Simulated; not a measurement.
Species: BH, net charge 0, singlet state. SMILES: [BH]
Geometry: optimised at B3LYP-D3(BJ)/def2-TZVP.

Quantity: vertical ionisation energy (to the doublet state of charge +1; each state is the SCF solution reached for its spin; for the singlet the Hartree-Fock reference is unstable and T1 is 0.014), in eV. Cores are frozen in the correlated levels unless marked. Open shells are spin-unrestricted. No spin-orbit coupling. No relativistic terms. CBS(X,Y): correlation extrapolated as X^-3; Hartree-Fock from the larger set.

```json
[
 {"level": "PBE/def2-TZVPD", "program": "unnamed code", "vertical ionisation energy (eV)": "9.57"},
 {"level": "PBE0/def2-TZVPD", "program": "unnamed code", "vertical ionisation energy (eV)": "9.52"},
 {"level": "wB97X-V/def2-TZVPD", "program": "unnamed code", "vertical ionisation energy (eV)": "9.64"}
]
```

Task: Estimate the value at CCSD(T)/CBS(aug-cc-pVTZ,aug-cc-pVQZ) as computed with an electronic-structure code.

Result: 9.79 eV
